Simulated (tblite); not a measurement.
Compound: C5H10N (doublet state).
Numbering: `[CH2:1]=[C:2][C@H:3]([CH3:4])[NH:5][CH3:6]` (hydrogens: H7, H8 on C1; H9 on C3; H10, H11, H12 on C4; H13 on N5; H14, H15, H16 on C6)

Structure optimised with GFN2-xTB, isolated species. This method treats the open shell by occupation alone, without spin polarisation.

(1) Give the optimised bond lengths and angles.

Answers

(1) 
| bond | length (Å) | order |
| --- | --- | --- |
| C1=C2 | 1.296 | double |
| C2–C3 | 1.469 | single |
| C3–C4 | 1.531 | single |
| C3–N5 | 1.464 | single |
| N5–C6 | 1.444 | single |
| C1–H7 | 1.095 | single |
| C1–H8 | 1.081 | single |
| C3–H9 | 1.098 | single |
| C4–H10, C4–H11, C4–H12 | 1.087 | single |
| N5–H13 | 1.016 | single |
| C6–H14, C6–H16 | 1.090 | single |
| C6–H15 | 1.099 | single |

Bonds in one row agree within 0.01 Å and their mean is given. Orders are formal, as drawn. A selection of angles:
| angle | degrees |
| --- | --- |
| C2–C1–H7 | 125.5 |
| C2–C1–H8 | 121.2 |
| H7–C1–H8 | 113.2 |
| C1–C2–C3 | 140.7 |
| C2–C3–C4 | 110.2 |
| C2–C3–N5 | 112.8 |
| C2–C3–H9 | 109.3 |
| C4–C3–N5 | 108.8 |
| C4–C3–H9 | 109.0 |
| N5–C3–H9 | 106.6 |
| C3–C4–H10 | 109.6 |
| H10–C4–H11 | 109.4 |
| C3–N5–C6 | 115.7 |
| C3–N5–H13 | 109.6 |
| C6–N5–H13 | 110.7 |
| N5–C6–H14 | 108.6 |
| N5–C6–H15 | 114.0 |
| H14–C6–H15 | 108.3 |
| H14–C6–H16 | 108.7 |

Dihedral angles: C1–C2–C3–C4 112° (anticlinal); C2–C3–N5–C6 -71° (synclinal).

C1 (carbon bonded to C and 2 H) is planar (angles 125.5°, 121.2° and 113.2°, sum 360.0°, 0.00 Å off the plane of its three neighbours). N5 (nitrogen bonded to 2 C and H) is pyramidal (angles 115.7°, 110.7° and 109.6°, sum 336.0°, 0.37 Å off the plane of its three neighbours). The C–C distances run from 1.296 Å (C1=C2, drawn double) to 1.531 Å (C3–C4, drawn single), a spread of 0.235 Å. Of the pairs four or more bonds apart, C2···H15 is among the closest relative to their van der Waals radii: 2.86 Å, 99 % of the sum of Bondi's values. C2 (carbon bonded to 2 C) is bent (angle 140.7°).

Point group: C1 (no symmetry element, even within 0.4 Å). Its GFN2-xTB frequencies are all real (lowest 92 cm⁻¹).

Time: 0.87 s. Hardware: one thread of an Arm Neoverse N1, shared host with 64 logical CPUs at a one-minute load of 74. That covers the optimisation of the geometry.

One conformer stands for the species.

The numbers are calculated, not measured.
